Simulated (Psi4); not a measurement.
# CH3Al (SMILES C[Al]) at OMP2/cc-pVTZ (density fitting for correlation), part 2 of 2

Psi4 1.11. The steps go on from the part before.

### Step 3. The doublet cation, same level

Contents of input.json:

```json
{
  "schema_name": "qcschema_input",
  "schema_version": 1,
  "molecule": {
    "schema_name": "qcschema_molecule",
    "schema_version": 2,
    "symbols": ["C", "Al", "H", "H", "H"],
    "geometry": [-0.24796986, -0.10867815, 0.10204521, 2.97195338, 1.30247483, -1.22308744, -0.43603541, -2.13059062, -0.32459826, -0.38758283, 0.09427844, 2.16235691, -1.90036528, 0.8425155, -0.71671643],
    "molecular_charge": 1,
    "molecular_multiplicity": 2,
    "fix_symmetry": "c1"
  },
  "driver": "energy",
  "model": {
    "method": "omp2",
    "basis": "cc-pVTZ"
  },
  "keywords": {
    "reference": "uhf",
    "puream": true,
    "e_convergence": 1e-09,
    "d_convergence": 1e-08,
    "scf_type": "pk",
    "num_frozen_docc": 6,
    "maxiter": 100
  }
}
```

Launch:

```bash
$ psi4 --qcschema input.json -n 1 --memory 2200MB
```

stdout:

```text
Psi4 1.11 release

   => Loading Basis Set <=

    Name: CC-PVTZ
    Role: ORBITAL
    Keyword: BASIS

         ---------------------------------------------------------
                                   SCF
                              UHF Reference
                        1 Threads,   2098 MiB Core
         ---------------------------------------------------------

  ==> Geometry <==

    Molecular point group: c1
    Full point group: C1

    Geometry (in Bohr), charge = 1, multiplicity = 2:

       Center              X                  Y                   Z               Mass
    ------------   -----------------  -----------------  -----------------  -----------------
         C           -2.020780558142    -0.885621091206     0.831634878242    12.000000000000
         AL           1.199142681858     0.525531888794    -0.493497771758    26.981538530000
         H           -2.208846108142    -2.907533561206     0.404991408242     1.007825032230
         H           -2.160393528142    -0.682664501206     2.891946578242     1.007825032230
         H           -3.673175978142     0.065572558794     0.012873238242     1.007825032230

  Running in c1 symmetry.

  Rotational constants: A =      5.36322  B =      0.38906  C =      0.38906 [cm^-1]
  Rotational constants: A = 160785.41805  B =  11663.84713  C =  11663.84287 [MHz]
  Nuclear repulsion =   38.261471716125293

  Charge       = 1
  Multiplicity = 2
  Electrons    = 21
  Nalpha       = 11
  Nbeta        = 10

  ==> Algorithm <==

  SCF Algorithm Type is PK.
  DIIS enabled.
  MOM disabled.
  Fractional occupation disabled.
  Guess Type is SAD.
  Energy threshold   = 1.00e-09
  Density threshold  = 1.00e-08
  Integral threshold = 1.00e-12

  ==> Primary Basis <==

  Basis Set: CC-PVTZ
    Blend: CC-PVTZ
    Number of shells: 40
    Number of basis functions: 106
    Number of Cartesian functions: 119
    Spherical Harmonics?: true
    Max angular momentum: 3

  ==> Integral Setup <==

  Using in-core PK algorithm.
   Calculation information:
      Number of atoms:                   5
      Number of AO shells:              40
      Number of primitives:            110
      Number of atomic orbitals:       119
      Number of basis functions:       106

      Integral cutoff                 1.00e-12
      Number of threads:                 1

  Performing in-core PK
  Using 32165912 doubles for integral storage.
  We computed 336610 shell quartets total.
  Whereas there are 336610 unique shell quartets.

  ==> DiskJK: Disk-Based J/K Matrices <==

    J tasked:                  Yes
    K tasked:                  Yes
    wK tasked:                  No
    Memory [MiB]:             1573
    Schwarz Cutoff:          1E-12

  Minimum eigenvalue in the overlap matrix is 1.8720244383E-03.
  Reciprocal condition number of the overlap matrix is 2.7433845858E-04.
    Using symmetric orthogonalization.

  ==> Pre-Iterations <==

  SCF Guess: Superposition of Atomic Densities via on-the-fly atomic UHF (no occupation information).

   -------------------------
    Irrep   Nso     Nmo
   -------------------------
     A        106     106
   -------------------------
    Total     106     106
   -------------------------

  ==> Iterations <==

                        Total Energy        Delta E     RMS |[F,P]|

   @UHF iter SAD:  -280.75417729066476   -2.80754e+02   0.00000e+00
   @UHF iter   1:  -281.15940366566997   -4.05226e-01   3.73801e-03 ADIIS/DIIS
   @UHF iter   2:  -281.24826308257906   -8.88594e-02   1.90369e-03 ADIIS/DIIS
   @UHF iter   3:  -281.27117651186444   -2.29134e-02   3.82397e-04 ADIIS/DIIS
   @UHF iter   4:  -281.27466528928801   -3.48878e-03   1.54941e-04 ADIIS/DIIS
   @UHF iter   5:  -281.27545817709643   -7.92888e-04   8.73239e-05 DIIS
   @UHF iter   6:  -281.27581982783340   -3.61651e-04   4.82835e-05 DIIS
   @UHF iter   7:  -281.27597619065386   -1.56363e-04   1.42380e-05 DIIS
   @UHF iter   8:  -281.27598766438717   -1.14737e-05   3.65573e-06 DIIS
   @UHF iter   9:  -281.27598820570103   -5.41314e-07   9.29197e-07 DIIS
   @UHF iter  10:  -281.27598822450022   -1.87992e-08   4.19689e-07 DIIS
   @UHF iter  11:  -281.27598822888041   -4.38018e-09   1.49045e-07 DIIS
   @UHF iter  12:  -281.27598822947988   -5.99471e-10   4.16315e-08 DIIS
   @UHF iter  13:  -281.27598822953240   -5.25233e-11   1.42555e-08 DIIS
   @UHF iter  14:  -281.27598822953735   -4.94538e-12   3.27308e-09 DIIS
  Energy and wave function converged.

  ==> Post-Iterations <==

   @Spin Contamination Metric:   3.239024786E-02
   @S^2 Expected:                7.500000000E-01
   @S^2 Observed:                7.823902479E-01
   @S   Expected:                5.000000000E-01
   @S   Observed:                5.000000000E-01

    Orbital Energies [Eh]
    ---------------------

    Alpha Occupied:

       1A    -58.779865     2A    -11.437484     3A     -5.189519
       4A     -3.500798     5A     -3.496786     6A     -3.496786
       7A     -1.156747     8A     -0.759697     9A     -0.759696
      10A     -0.743488    11A     -0.587391

    Alpha Virtual:

      12A     -0.179393    13A     -0.179392    14A     -0.078554
      15A      0.006105    16A      0.027028    17A      0.027028
      18A      0.049467    19A      0.066401    20A      0.066401
[... 28 lines of this table left out ...]
     105A      6.025929   106A     12.621280

    Beta Occupied:

       1A    -58.775291     2A    -11.426316     3A     -5.181104
       4A     -3.493635     5A     -3.493635     6A     -3.486008
       7A     -1.119322     8A     -0.751731     9A     -0.751730
      10A     -0.658152

    Beta Virtual:

      11A     -0.222909    12A     -0.153647    13A     -0.153647
      14A     -0.051735    15A      0.030590    16A      0.030591
      17A      0.032065    18A      0.074355    19A      0.074356
[... 28 lines of this table left out ...]
     104A      6.029778   105A      6.029783   106A     12.628361

    Final Occupation by Irrep:
              A
    DOCC [    10 ]
    SOCC [     1 ]
    NA   [    11 ]
    NB   [    10 ]

  @UHF Final Energy:  -281.27598822953735

   => Energetics <=

    Nuclear Repulsion Energy =             38.2614717161252926
    One-Electron Energy =                -460.0297389614370331
    Two-Electron Energy =                 140.4922790157743862
    Total Energy =                       -281.2759882295373473

  UHF NO Occupations:
  HONO-2 :    9  A 1.9997297
  HONO-1 :   10  A 1.9842776
  HONO-0 :   11  A 1.0000000
  LUNO+0 :   12  A 0.0157224
  LUNO+1 :   13  A 0.0002703
  LUNO+2 :   14  A 0.0001567
  LUNO+3 :   15  A 0.0001567

Computation Completed

Properties will be evaluated at   0.000000,   0.000000,   0.000000 [a0]

Properties computed using the SCF density matrix

 Multipole Moments:

 ------------------------------------------------------------------------------------
     Multipole            Electronic (a.u.)      Nuclear  (a.u.)        Total (a.u.)
 ------------------------------------------------------------------------------------

 L = 1.  Multiply by 2.5417464519 to convert [e a0] to [Debye]
 Dipole X            :          5.2027118           -4.5782441            0.6244677
 Dipole Y            :          2.2801159           -2.0064375            0.2736784
 Dipole Z            :         -2.1411424            1.8841495           -0.2569929
 Magnitude           :                                                    0.7286324

 ------------------------------------------------------------------------------------

	total time  =          6 seconds =       0.10 minutes
  Constructing Basis Sets for DFOCC...

   => Loading Basis Set <=

    Name: (CC-PVTZ AUX)
    Role: JKFIT
    Keyword: DF_BASIS_SCF

   => Loading Basis Set <=

    Name: (CC-PVTZ AUX)
    Role: RIFIT
    Keyword: DF_BASIS_CC

  Module DFOCC Options:
  ----------------------------------------------------------------------------
  ACTIVE                        => (empty)
  BASIS_RELATIVISTIC            => (empty)
  BENCH                         => (empty)
  CC_DIIS_MAX_VECS              => (empty)
  CC_DIIS_MIN_VECS              => (empty)
  CC_LAMBDA                     => (empty)
  CC_MAXITER                    => (empty)
  CC_TYPE                       => (empty)
  CHOLESKY                      => FALSE           !
  CHOLESKY_TOLERANCE            => (empty)
  CI_TYPE                       => (empty)
  COMPUT_S2                     => (empty)
  CUBEPROP_BASIS_FUNCTIONS      => (empty)
  CUBEPROP_FILEPATH             => (empty)
  CUBEPROP_ISOCONTOUR_THRESHOLD => (empty)
  CUBEPROP_ORBITALS             => (empty)
  CUBEPROP_TASKS                => (empty)
  CUBIC_BASIS_TOLERANCE         => (empty)
  CUBIC_BLOCK_MAX_POINTS        => (empty)
  CUBIC_GRID_OVERAGE            => (empty)
  CUBIC_GRID_SPACING            => (empty)
  CUTOFF                        => (empty)
  DDX                           => (empty)
  DEBUG                         => (empty)
  DERTYPE                       => (empty)
  DF_BASIS_CC                   => (empty)
  DIE_IF_NOT_CONVERGED          => (empty)
  DKH_ORDER                     => (empty)
  DOCC                          => (empty)
  DO_DIIS                       => (empty)
  DO_LEVEL_SHIFT                => (empty)
  DO_SCS                        => FALSE           !
  DO_SOS                        => FALSE           !
  E3_SCALE                      => (empty)
  EKT_IP                        => (empty)
  EXTERNAL_POTENTIAL_SYMMETRY   => (empty)
  E_CONVERGENCE                 => 1e-09           !
  FREEZE_CORE                   => (empty)
  FREEZE_CORE_POLICY            => (empty)
  FROZEN_DOCC                   => (empty)
  FROZEN_UOCC                   => (empty)
  HESS_TYPE                     => (empty)
  INTEGRAL_CUTOFF               => (empty)
  INTEGRAL_PACKAGE              => (empty)
  LEVEL_SHIFT                   => (empty)
  LINEQ_SOLVER                  => (empty)
  LITERAL_CFOUR                 => (empty)
  LS_THC_BASIS_TOLERANCE        => (empty)
  LS_THC_DF                     => (empty)
  LS_THC_PRUNING_SCHEME         => (empty)
  LS_THC_RADIAL_POINTS          => (empty)
  LS_THC_SPHERICAL_POINTS       => (empty)
  LS_THC_S_EPSILON              => (empty)
  LS_THC_WEIGHTS_TOLERANCE      => (empty)
  MAT_NUM_COLUMN_PRINT          => (empty)
  MAX_MOGRAD_CONVERGENCE        => (empty)
  MAX_RADIAL_MOMENT             => (empty)
  MBIS_D_CONVERGENCE            => (empty)
  MBIS_MAXITER                  => (empty)
  MBIS_PRUNING_SCHEME           => (empty)
  MBIS_RADIAL_POINTS            => (empty)
  MBIS_SPHERICAL_POINTS         => (empty)
  MOLDEN_WITH_VIRTUAL           => (empty)
  MOLDEN_WRITE                  => (empty)
  MO_DIIS_NUM_VECS              => (empty)
  MO_MAXITER                    => (empty)
  MO_STEP_MAX                   => (empty)
  MP2_AMP_TYPE                  => (empty)
  MP2_OS_SCALE                  => (empty)
  MP2_SOS_SCALE                 => (empty)
  MP2_SOS_SCALE2                => (empty)
  MP2_SS_SCALE                  => (empty)
  MP2_TYPE                      => (empty)
  MP_TYPE                       => (empty)
  NAT_ORBS                      => FALSE           !
  NUM_FROZEN_DOCC               => 6               !
  NUM_FROZEN_UOCC               => (empty)
  NUM_GPUS                      => (empty)
  OCC_ORBS_PRINT                => (empty)
  OEPROP                        => (empty)
  OO_SCALE                      => (empty)
  OPT_METHOD                    => (empty)
  ORBITAL_OPTIMIZER_PACKAGE     => (empty)
  ORB_OPT                       => TRUE            !
  ORB_RESP_SOLVER               => (empty)
  ORTH_TYPE                     => (empty)
  PARENT_SYMMETRY               => (empty)
  PCG_BETA_TYPE                 => (empty)
  PCG_CONVERGENCE               => (empty)
  PCG_MAXITER                   => (empty)
  PCM                           => (empty)
  PE                            => (empty)
  PPL_TYPE                      => (empty)
  PRINT                         => (empty)
  PRINT_NOONS                   => (empty)
  PROPERTIES                    => (empty)
  PROPERTIES_ORIGIN             => (empty)
  PUREAM                        => TRUE            !
  QCHF                          => (empty)
  QC_MODULE                     => (empty)
  RAS1                          => (empty)
  RAS2                          => (empty)
  RAS3                          => (empty)
  RAS4                          => (empty)
  READ_SCF_3INDEX               => (empty)
  REGULARIZATION                => (empty)
  REG_PARAM                     => (empty)
  RELATIVISTIC                  => (empty)
  REMP_A                        => (empty)
  RESTRICTED_DOCC               => (empty)
  RESTRICTED_UOCC               => (empty)
  RMS_MOGRAD_CONVERGENCE        => (empty)
  R_CONVERGENCE                 => (empty)
  SCF_TYPE                      => PK              !
  SCREENING                     => (empty)
  SCS_TYPE                      => (empty)
  SOCC                          => (empty)
  SOS_TYPE                      => (empty)
  TRIPLES_IABC_TYPE             => (empty)
  WFN                           => (empty)
  WFN_TYPE                      => DF-OMP2         !
  WRITER_FILE_LABEL             => (empty)
  ZORA_BASIS_TOLERANCE          => (empty)
  ZORA_NR_DEBUG                 => (empty)
  ZORA_PRUNING_SCHEME           => (empty)
  ZORA_RADIAL_POINTS            => (empty)
  ZORA_SPHERICAL_POINTS         => (empty)

	Warning: cc_lambda option is changed to TRUE
	For this residual convergence, default PCG convergence is:     1.00e-07
	For this energy convergence, default RMS orbital gradient is:     3.16e-07
	For this energy convergence, default MAX orbital gradient is:     2.00e-06

 ==============================================================================
 ==============================================================================
 ==============================================================================

                      DF-OMP2 (DF-OO-MP2)

 ==============================================================================
 ==============================================================================
 ==============================================================================

	MO Hessian type is changed to 'APPROX_DIAG'
	MO spaces...

	 FC   AOCC   BOCC  AVIR   BVIR   FV
	------------------------------------------
	  6     5     4    95     96     0
	Number of basis functions in the DF-HF basis: 290
	Number of basis functions in the DF-CC basis: 293

	Minimum required memory for amplitudes:      5.16 MB

	Computing DF-MP2 energy using SCF MOs (Canonical DF-MP2)...
	=======================================================================
	Nuclear Repulsion Energy (a.u.)    :    38.26147171612529
	DF-HF Energy (a.u.)                :  -281.27598822953735
	REF Energy (a.u.)                  :  -281.27598822953735
	Alpha-Alpha Contribution (a.u.)    :    -0.02265316045325
	Alpha-Beta Contribution (a.u.)     :    -0.16681176855647
	Beta-Beta Contribution (a.u.)      :    -0.01838586916155
	Scaled_SS Correlation Energy (a.u.):    -0.01367967653827
	Scaled_OS Correlation Energy (a.u.):    -0.20017412226777
	DF-SCS-MP2 Total Energy (a.u.)     :  -281.48984202834333
	DF-SOS-MP2 Total Energy (a.u.)     :  -281.49284352866079
	DF-SCS(N)-MP2 Total Energy (a.u.)  :  -281.34821692165940
	DF-MP2 Correlation Energy (a.u.)   :    -0.20785079817127
	DF-MP2 Total Energy (a.u.)         :  -281.48383902770860
	=======================================================================

	Number of alpha independent-pairs:1075
	Number of beta independent-pairs :984

 ==============================================================================
 ================ Performing DF-OMP2 iterations... ============================
 ==============================================================================
	            Minimizing DF-MP2-L Functional
	            ------------------------------
 Iter       E_total           DE           RMS MO Grad      MAX MO Grad      RMS T2
 ----    ---------------    ----------     -----------      -----------     ----------
	successfully fired up coupled DIIS...
   1     -281.4862140260     -2.36e-03       9.75e-04         1.06e-02        1.67e-05
   2     -281.4866361287     -4.22e-04       5.56e-04         7.38e-03        7.44e-06
   3     -281.4867477278     -1.12e-04       2.79e-04         2.95e-03        2.98e-06
[... 23 lines of this table left out ...]
  27     -281.4868284409     -2.44e-12       3.08e-08         7.99e-07        1.24e-10

 ==============================================================================
 ======================== DF-OMP2 ITERATIONS ARE CONVERGED ====================
 ==============================================================================

	Computing MP2 energy using optimized MOs...
	=======================================================================
	Nuclear Repulsion Energy (a.u.)    :    38.26147171612529
	DF-HF Energy (a.u.)                :  -281.27598822953735
	REF Energy (a.u.)                  :  -281.27303222498870
	Alpha-Alpha Contribution (a.u.)    :    -0.02340853660507
	Alpha-Beta Contribution (a.u.)     :    -0.17075187095793
	Beta-Beta Contribution (a.u.)      :    -0.01963580840670
	Scaled_SS Correlation Energy (a.u.):    -0.01434811500392
	Scaled_OS Correlation Energy (a.u.):    -0.20490224514952
	DF-SCS-MP2 Total Energy (a.u.)     :  -281.49228258514216
	DF-SOS-MP2 Total Energy (a.u.)     :  -281.47793447013822
	DF-SCS(N)-MP2 Total Energy (a.u.)  :  -281.34879027220944
	DF-MP2 Correlation Energy (a.u.)   :    -0.21084021142104
	DF-MP2 Total Energy (a.u.)         :  -281.48682844095839
	=======================================================================

	=======================================================================
	================ DF-OMP2 FINAL RESULTS ================================
	=======================================================================
	Nuclear Repulsion Energy (a.u.)    :    38.26147171612529
	DF-HF Energy (a.u.)                :  -281.27598822953735
	REF Energy (a.u.)                  :  -281.27303222498870
	DF-SCS-OMP2 Total Energy (a.u.)    :  -281.49228258514216
	DF-SOS-OMP2 Total Energy (a.u.)    :  -281.47793447013822
	DF-SCS(N)-OMP2 Total Energy (a.u.) :  -281.34879027220944
	DF-OMP2 Correlation Energy (a.u.)  :    -0.21084021139717
	Edfomp2 - Eref (a.u.)              :    -0.21379621594582
	DF-OMP2 Total Energy (a.u.)        :  -281.48682844093452
	=======================================================================

	total time  =         36 seconds =       0.60 minutes

    Psi4 run time: 0:00:43.36
```

The result, in JSON:

```text
{
 "driver": "energy",
 "model": {
  "method": "omp2",
  "basis": "cc-pVTZ"
 },
 "success": true,
 "return_result": -281.4868284409345,
 "properties": {
  "calcinfo_nbasis": 106,
  "calcinfo_nmo": 106,
  "calcinfo_nalpha": 11,
  "calcinfo_nbeta": 10,
  "calcinfo_natom": 5,
  "nuclear_repulsion_energy": 38.26147171612529,
  "return_energy": -281.4868284409345,
  "scf_one_electron_energy": -460.02973896143703,
  "scf_two_electron_energy": 140.4922790157744,
  "scf_dipole_moment": [0.6244677147015585, 0.27367835615173464, -0.25699291198988594],
  "scf_total_energy": -281.27598822953735,
  "scf_iterations": 14,
  "mp2_same_spin_correlation_energy": -0.041039029614801256,
  "mp2_opposite_spin_correlation_energy": -0.1668117685564735,
  "mp2_singles_energy": 0.0,
  "mp2_doubles_energy": -0.20785079817127478,
  "mp2_correlation_energy": -0.20785079817125052,
  "mp2_total_energy": -281.4838390277086
 }
}
```

Run time: 45 s. Hardware: 1 thread of AMD EPYC 7R43 (Zen 3), shared host; peak memory 0.63 GiB.

### Step 4. Results

What follows sums up all 2 parts.

At OMP2/cc-pVTZ (density fitting for correlation), 6 core orbitals frozen:

```
                                                                  quantity          value
                                               singlet CH3Al: total energy  -281.76755 Eh
                        singlet CH3Al: HOMO energy (Hartree–Fock orbitals)       -7.58 eV
                        singlet CH3Al: LUMO energy (Hartree–Fock orbitals)        1.22 eV
                      singlet CH3Al: HOMO–LUMO gap (Hartree–Fock orbitals)        8.80 eV
                singlet CH3Al: correlation energy (6 core orbitals frozen)     -242.2 mEh
                                              doublet cation: total energy  -281.48683 Eh
doublet cation: HOMO energy (Hartree–Fock orbitals) (highest over α and β)      -15.98 eV
 doublet cation: LUMO energy (Hartree–Fock orbitals) (lowest over α and β)       -6.07 eV
               doublet cation: correlation energy (6 core orbitals frozen)     -210.8 mEh
                         doublet cation: ⟨S²⟩ of the reference determinant          0.782
                        vertical ionisation energy (to the doublet cation)       7.639 eV
```

What this shows: The vertical ionisation energy comes to 7.64 eV (737 kJ/mol).
